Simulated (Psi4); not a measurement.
# SiH3F (SMILES F[SiH3]) at CAM-B3LYP/def2-SVP (ints tolerance 1e-12, sweep point 6)

Aim: the vertical singlet–triplet gap of SiH3F at CAM-B3LYP/def2-SVP (ints tolerance 1e-12, sweep point 6), from 2 runs. The job is set up through a Python script.

The results are computed with Psi4 1.11.

4 further runs of the same task are left out: 4 set aside as unsound or not needed.

## 1. The molecule

SiH3F: 5 atoms, total charge 0, spin state singlet. SMILES: `F[SiH3]`. Geometry: relaxed at PBE0-D4/def2-TZVP.

Bond lengths: F1–Si2 1.600 Å, Si2–H3 1.482 Å, Si2–H4 1.482 Å, Si2–H5 1.482 Å. Angles: F1–Si2–H3 108.3°, F1–Si2–H4 108.3°, F1–Si2–H5 108.3°, H3–Si2–H4 110.6°, H3–Si2–H5 110.6°, H4–Si2–H5 110.6°.

## 2. A single-point energy at CAM-B3LYP/def2-SVP (ints tolerance 1e-12, sweep point 6)

File calc.py:

```python
import psi4

psi4.set_memory('1600 MB')
psi4.set_num_threads(1)
psi4.set_output_file('psi4.out', False)

geom = psi4.geometry("""
0 1
F     -1.274600     0.162800     0.858000
Si     0.043300    -0.019300    -0.030700
H     -0.367800    -0.192600    -1.443700
H      0.768600    -1.217900     0.451600
H      0.880500     1.193400     0.123400
units angstrom
symmetry c1
""")

options = {'basis': 'def2-SVP', 'puream': True, 'scf_type': 'direct', 'dft_radial_points': 99, 'dft_spherical_points': 590, 'ints_tolerance': 1e-12, 'maxiter': 60}
psi4.set_options(options)

energy_value = psi4.energy('cam-b3lyp')
print('E =', round(energy_value, 9))
```

Command:

```
$ python calc.py
```

psi4.out:

```text
[...]
  Running in c1 symmetry.
[...]
  Nuclear repulsion =   63.042807224251995
[...]
  Multiplicity = 1
[...]
  Nalpha       = 13
  Nbeta        = 13
[...]
    Number of basis functions: 47
[...]
   @DF-RKS iter   1:  -390.94551181883782   -4.53255e-01   7.27338e-03 DIIS/ADIIS
[...]
   @RKS iter   9:  -390.98588124799647   -5.87636e-09   2.92992e-07 DIIS
[...]
    Orbital Energies [Eh]
    ---------------------
    Doubly Occupied:
       1A    -66.230144     2A    -24.745723     3A     -5.397953
       4A     -3.762645     5A     -3.758767     6A     -3.758767
       7A     -1.239641     8A     -0.638372     9A     -0.520714
      10A     -0.515105    11A     -0.515103    12A     -0.408162
      13A     -0.408149
[...]
  @RKS Final Energy:  -390.98588124799647
   => Energetics <=
    Nuclear Repulsion Energy =             63.0428072242519946
    One-Electron Energy =                -667.4133390398862957
    Two-Electron Energy =                 237.8247229367711952
    DFT Exchange-Correlation Energy =     -24.4400723691333788
    Empirical Dispersion Energy =           0.0000000000000000
    VV10 Nonlocal Energy =                  0.0000000000000000
    Total Energy =                       -390.9858812479964740
[...]
 Multipole Moments:
 ------------------------------------------------------------------------------------
     Multipole            Electronic (a.u.)      Nuclear  (a.u.)        Total (a.u.)
 ------------------------------------------------------------------------------------
 L = 1.  Multiply by 2.5417464519 to convert [e a0] to [Debye]
 Dipole X            :         -2.7965922            3.2256518            0.4290596
 Dipole Y            :          0.3865702           -0.4457978           -0.0592275
 Dipole Z            :          1.8860861           -2.1753133           -0.2892272
 Magnitude           :                                                    0.5208190
[...]
```

Standard output:

```text
E = -390.985881248
```

Run time: 9.3 s. Hardware: 1 thread of Intel Xeon Platinum 8488C (Sapphire Rapids), shared host; peak memory 0.58 GiB.

## 3. The triplet, same level

File calc.py:

```python
import psi4

psi4.set_memory(1600000000)
psi4.set_num_threads(1)
psi4.set_output_file('output.dat', False)

mol = psi4.geometry("""
0 3
F     -1.274600     0.162800     0.858000
Si     0.043300    -0.019300    -0.030700
H     -0.367800    -0.192600    -1.443700
H      0.768600    -1.217900     0.451600
H      0.880500     1.193400     0.123400
symmetry c1
""")

psi4.set_options({
    'basis': 'def2-SVP',
    'reference': 'uks',
    'puream': True,
    'scf_type': 'direct',
    'dft_radial_points': 99,
    'dft_spherical_points': 590,
    'ints_tolerance': 1e-12,
    'maxiter': 150,
})

energy_value, wavefunction = psi4.energy("cam-b3lyp", molecule=mol, return_wfn=True)
print('E =', round(energy_value, 9))
```

Command:

```
$ python calc.py
```

output.dat:

```text
[...]
  Running in c1 symmetry.
[...]
  Nuclear repulsion =   63.042807224251995
[...]
  Multiplicity = 3
[...]
  Nalpha       = 14
  Nbeta        = 12
[...]
    Number of basis functions: 47
[...]
   @DF-UKS iter   1:  -390.63085541585349   -1.38599e-01   7.57536e-03 ADIIS/DIIS
[...]
   @UKS iter  24:  -390.68630984383105   -8.00719e-09   3.99407e-07 DIIS
[...]
   @S^2 Observed:                2.006064234E+00
[...]
    Orbital Energies [Eh]
    ---------------------
    Alpha Occupied:
       1A    -66.241910     2A    -24.775678     3A     -5.407924
       4A     -3.774665     5A     -3.769783     6A     -3.767782
       7A     -1.266649     8A     -0.683010     9A     -0.572422
      10A     -0.548899    11A     -0.534979    12A     -0.479320
      13A     -0.429242    14A     -0.117119
    Alpha Virtual:
      15A      0.086891    16A      0.099607    17A      0.118705
      18A      0.213844    19A      0.311718    20A      0.340790
      21A      0.466952    22A      0.483114    23A      0.487632
      24A      0.528486    25A      0.537607    26A      0.580977
[...]
  @UKS Final Energy:  -390.68630984383105
   => Energetics <=
    Nuclear Repulsion Energy =             63.0428072242519946
    One-Electron Energy =                -666.7594721941768512
    Two-Electron Energy =                 237.3995669599950702
    DFT Exchange-Correlation Energy =     -24.3692118339012467
    Empirical Dispersion Energy =           0.0000000000000000
    VV10 Nonlocal Energy =                  0.0000000000000000
    Total Energy =                       -390.6863098438310544
[...]
 Multipole Moments:
 ------------------------------------------------------------------------------------
     Multipole            Electronic (a.u.)      Nuclear  (a.u.)        Total (a.u.)
 ------------------------------------------------------------------------------------
 L = 1.  Multiply by 2.5417464519 to convert [e a0] to [Debye]
 Dipole X            :         -3.1602543            3.2256518            0.0653975
 Dipole Y            :          0.3572126           -0.4457978           -0.0885851
 Dipole Z            :          1.5552246           -2.1753133           -0.6200887
 Magnitude           :                                                    0.6297890
[...]
```

Standard output:

```text
E = -390.686309844
```

It took 28 s on 1 thread of Intel Xeon Platinum 8488C (Sapphire Rapids), shared host; peak memory 0.58 GiB.

## 4. Outcome

At CAM-B3LYP/def2-SVP (ints tolerance 1e-12, sweep point 6):

| quantity | value |
| --- | --- |
| singlet: total energy | -390.98588 Eh |
| singlet: dipole moment | 1.32 D |
| singlet: HOMO energy | -11.11 eV |
| singlet: LUMO energy | 1.55 eV |
| singlet: HOMO–LUMO gap | 12.66 eV |
| triplet: total energy | -390.68631 Eh |
| triplet: dipole moment | 1.60 D |
| triplet: HOMO energy (highest over α and β) | -3.19 eV |
| triplet: ⟨S²⟩ | 2.006 |
| vertical energy of the triplet above the singlet | 8.152 eV |

**Reading.** At this shape the triplet lies 8.15 eV (787 kJ/mol) above the singlet.
